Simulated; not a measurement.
These are frozen-core CCSD(T)/cc-pVTZ // PBE0-D3(BJ)/def2-TZVP run with values and carry that method's errors. The geometry is that of the parent before the electron was removed.

Input:
```yaml
crystal:
  periodic: [false, false, false]
  atoms:
    - { symbol: C, position_ang: [-0.655618, -0.061797, -0.062297] }
    - { symbol: C, position_ang: [0.655634, 0.061789, 0.062143] }
    - { symbol: H, position_ang: [-1.139187, -1.032678, -0.055638] }
    - { symbol: H, position_ang: [-1.300767, 0.802715, -0.175844] }
    - { symbol: H, position_ang: [1.300759, -0.80271, 0.175922] }
    - { symbol: H, position_ang: [1.139178, 1.032684, 0.055715] }
basis:
  gaussian: { orbitals: cc-pVTZ }
correlation:
  method: ccsd_t
total_charge: 1
magnetization:
  spin_polarized: true
  initial_magnetization: 1
```

Output:

```
WARN dft: RAYON_NUM_THREADS=2 ignored (pool sized by the plan → 2); use --threads N
Functional definition: HF
648 factors; integrals over basis functions are off by at most 1.1e-3 eV
mean field evaluation 1: about -2113.6222 eV, gradient 1.9e1 eV
mean field evaluation 2: about -2113.6239 eV, gradient 1.9e1 eV
mean field evaluation 4: about -2115.2677 eV, gradient 1.2e0 eV
mean field evaluation 8: about -2115.2781 eV, gradient 4.2e-4 eV
mean field evaluation 16: about -2115.2781 eV, gradient 8.9e-7 eV
mean field -2115.27809080 eV, -77.7350360498 hartree, gradient 8.9e-7 eV, S^2 0.754971; 0 other end points of the search recorded, 0 dependent functions left out
2 core orbitals not correlated
reference -2115.27809080 eV, -77.7350360498 hartree; 6, 5 occupied and 108, 109 virtual orbitals, 648 factors
second order -7.37215057 eV of doubles, -0.00000000 eV of singles
cycle   1  -7.99519013 eV  change   -6.2e-1 eV  update   4.9e-2
cycle   2  -8.21128578 eV  change   -2.2e-1 eV  update   1.5e-2
cycle   3  -8.22410679 eV  change   -1.3e-2 eV  update   3.6e-3
cycle   4  -8.22383723 eV  change    2.7e-4 eV  update   1.2e-3
cycle   5  -8.22391237 eV  change   -7.5e-5 eV  update   3.8e-4
cycle   6  -8.22396605 eV  change   -5.4e-5 eV  update   1.2e-4
cycle   7  -8.22397784 eV  change   -1.2e-5 eV  update   3.4e-5
cycle   8  -8.22397900 eV  change   -1.2e-6 eV  update   9.2e-6
perturbative correction -0.24484722 eV, -0.0089979695 hartree
Total energy: -2123.74691702 eV, -78.0462596732 hartree
```

Cost: around 5 core-seconds (rough).
